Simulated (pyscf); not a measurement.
## Routes from Br–SiH₂–Br (SMILES Br[SiH2]Br) + H• (SMILES [H])

Candidate steps break at most two bonds and form at most two. Each was searched with GFN2-xTB (tblite) first. Structures and frequencies: ωB97X-D3(BJ)/def2-SVP in PySCF. Energies: ωB97M-D3(BJ)/def2-TZVP, kcal/mol, from the separated reactants, doublet surface; ΔG‡ with ideal gas, 1 atm, RRHO with modes under 100 cm⁻¹ raised to 100, one conformer, R ln 2 for chiral ones without a mode under 150 cm⁻¹.

```json
[
 {"products": "Br–SiH•–Br + H₂", "type": "hydrogen abstraction", "ΔE‡": "4.4", "ΔE": "-13.7", "ΔG‡ 298 K": "8.7", "ΔG‡ 900 K": "20.6", "ν‡ (cm⁻¹)": "960i"},
 {"products": "HBr + •H₂Si–Br", "type": "atom transfer", "ΔE‡": "14.7", "ΔE": "+4.2", "ΔG‡ 298 K": "20.5", "ΔG‡ 900 K": "33.0", "ν‡ (cm⁻¹)": "459i"}
]
```

Candidates for which no direct saddle was found, with how the search ended (this doesn't prove that none exists):
- Br + H₃Si–Br: search ended without exactly one imaginary mode

Plain bond fissions and candidates not yet searched are not listed, and one of them may be faster. Each barrier is that of the saddle found; lower ones may exist. Elements up to Kr have no core potential and no relativistic terms here.
